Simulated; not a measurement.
The input, for the program:

```yaml
crystal:
  periodic: [false, false, false]
  atoms:
    - {symbol: N, position_ang: [-0.030066, -0.130755, 0.661245]}
    - {symbol: C, position_ang: [0.116167, 0.102607, -0.745850]}
    - {symbol: H, position_ang: [-0.282647, 0.742725, 1.141042]}
    - {symbol: H, position_ang: [-0.683794, -0.148384, -1.442336]}
basis:
  gaussian: {orbitals: def2-SVPD}
magnetization: {spin_polarized: false, initial_magnetization: 1}
correlation: {method: ccsd, electrons: outside_noble_gas}
accuracy: high
scf: {lower_state_search: off}
```

```sh
$ dft run in.yaml --threads 1 --pin off --events-out ev --progress --plain --max-ram 2393MiB
```

Output:

```
these checks for a lower state are left out or cut short: stability, starts, cluster_reference, orbital_swaps, neighbouring_geometries, increment
1150 factors; integrals over basis functions are off by at most 3.3e-9 eV
mean field evaluation 1: about -2535.2768 eV, gradient 2.5e1 eV
mean field evaluation 2: about -2535.2779 eV, gradient 2.5e1 eV
mean field evaluation 4: about -2537.1414 eV, gradient 2.8e0 eV
mean field evaluation 8: about -2537.4262 eV, gradient 8.8e-1 eV
mean field evaluation 16: about -2537.4383 eV, gradient 2.7e-8 eV
mean field -2537.43832113 eV, -93.2491383639 hartree, gradient 4.1e-8 eV, S^2 0.750000; 0 other end points of the search recorded, 0 dependent functions left out
2 core orbitals not correlated: weight in the atoms' cores, before any rotation towards them, 1.000 or more for the frozen orbitals, at most 0.000 for the correlated occupied ones
reference -2537.43832113 eV, -93.2491383639 hartree; 6, 5 occupied and 48, 49 virtual orbitals, 1150 factors
second order -7.47138472 eV of doubles, -0.11811520 eV of singles
cycle   1  -7.95898011 eV  change   -3.7e-1 eV  update   1.1e-1
cycle   2  -8.35266143 eV  change   -3.9e-1 eV  update   5.1e-2
cycle   3  -8.55334058 eV  change   -2.0e-1 eV  update   4.4e-2
cycle   4  -8.59811813 eV  change   -4.5e-2 eV  update   2.5e-2
cycle   5  -8.61259023 eV  change   -1.4e-2 eV  update   1.4e-2
...
cycle  35  -8.68583556 eV  change   -2.5e-8 eV  update   4.9e-8
cycle  36  -8.68583559 eV  change   -2.2e-8 eV  update   4.3e-8
cycle  37  -8.68583565 eV  change   -6.8e-8 eV  update   3.7e-8
cycle  38  -8.68583571 eV  change   -5.1e-8 eV  update   2.9e-8
cycle  39  -8.68583577 eV  change   -6.8e-8 eV  update   2.3e-8
cycle  40  -8.68583582 eV  change   -4.4e-8 eV  update   1.3e-8
cycle  41  -8.68583584 eV  change   -1.9e-8 eV  update   5.9e-9
cycle  42  -8.68583584 eV  change  -9.3e-10 eV  update   2.3e-9
cycle  43  -8.68583584 eV  change   -2.4e-9 eV  update   1.2e-9
cycle  44  -8.68583584 eV  change  -1.7e-10 eV  update  7.0e-10
Total energy: -2546.12415697 eV, -93.5683369436 hartree
Checks for a lower state left out: stability, starts, cluster_reference, orbital_swaps, neighbouring_geometries, increment
```

Ran on 1 thread of Arm Neoverse V1, shared host: 7 s wall, 0.31 GiB peak host memory.
